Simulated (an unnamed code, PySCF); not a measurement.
Species: ethenyl(trihydroxy)silane, C$_{2}$H$_{6}$O$_{3}$Si, charge 0, multiplicity 1. 
Geometry from a B3LYP-D3(BJ)/def2-TZVP (unnamed code) optimisation:
```
Si
O 1 1.6377
H 2 0.9611 1 117.51
O 1 1.6413 2 107.22 3 -41.25
H 4 0.9604 1 117.47 2 156.69
O 1 1.6481 2 114.07 3 74.78
H 6 0.9603 1 117.82 2 60.03
C 1 1.8493 2 105.74 3 -163.41
C 8 1.3318 1 123.73 2 -136.78
H 9 1.0849 8 122.38 1 -179.07
H 9 1.0850 10 115.91 8 -179.69
H 8 1.0874 9 118.09 10 0.04
```


Quantity: enthalpy of formation at 298 K (from the atomisation energy, B3LYP-D3(BJ)/def2-TZVP harmonic zero-point and thermal terms from PySCF, and the atoms' enthalpies of formation in the G2/97 table, which holds older values for B and Si; no spin-orbit terms, and no core term in the frozen-core levels), in kcal/mol. Correlated levels leave the core frozen unless marked. UHF or UKS for open shells. Spin-orbit coupling is left out. No relativistic terms. The coupled-cluster limit lacks core correlation, which all-electron functionals hold. Basis-set limits of correlation are two-point, X^-3; Hartree-Fock from the larger set.

| level | program | enthalpy of formation at 298 K (kcal/mol) |
|---|---|---|
| BLYP-D3(BJ)/def2-TZVPD | unnamed code + dftd3 | -214.5 |
| revPBE-D4/def2-TZVPD | unnamed code + dftd4 | -204.9 |
| BHLYP-D4/def2-TZVPD | unnamed code + dftd4 | -172.0 |
| r2SCAN0/def2-TZVPD | unnamed code | -193.4 |
| B2GP-PLYP-D4/def2-TZVPD | unnamed code + dftd4 | -203.6 |
| MP2/aug-cc-pV(D+d)Z | unnamed code | -166.5 |
| RI-MP2/CBS(aug-cc-pV(T+d)Z,aug-cc-pV(Q+d)Z) | unnamed code | -258.0 |
| RI-MP2/CBS(cc-pV(T+d)Z,cc-pV(Q+d)Z) | unnamed code | -257.1 |
| SCS-MP2/cc-pV(D+d)Z | unnamed code | -121.3 |
| CCSD/STO-3G | unnamed code | -41.0 |
| CCSD/cc-pV(D+d)Z | unnamed code | -93.9 |
| CCSD/CBS(cc-pV(T+d)Z,cc-pV(Q+d)Z) | unnamed code | -203.5 |
| CCSD(T)/aug-cc-pV(T+d)Z | unnamed code | -197.3 |
| CCSD(T)/cc-pV(T+d)Z | unnamed code | -188.9 |
| CCSD(T)/CBS(cc-pV(T+d)Z,cc-pV(Q+d)Z) | unnamed code | -225.5 |
